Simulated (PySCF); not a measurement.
The numbers are results of PBE-D3(BJ)/def2-TZVP // B3LYP-D3(BJ)/def2-TZVP (PySCF 2.14.0), not measurements. Isolated molecules, 0 K electronic values unless said otherwise. One relaxed conformer stands for a flexible species; it need not be the lowest. Excitations are Tamm–Dancoff values on a coarser integration grid. The basis has no diffuse functions, so Rydberg states are missing or too high.

Reference species (SMILES): `CC(C)=O` (neutral, multiplicity 1).

S1 excitation (TDA): 4.33 eV
S1 oscillator strength: 0.000
T1 excitation (TDA): 3.70 eV

Changed species: `C(=C\O)/C` (C–C–O–H torsion 180°).

Problem. Predict the effect on the S1 excitation (TDA), S1 oscillator strength and T1 excitation (TDA).

Solution. the S1 excitation (TDA) increases by 0.92 eV, to 5.25 eV; the S1 oscillator strength hardly moves; the T1 excitation (TDA) rises by 0.55 eV, to 4.25 eV.
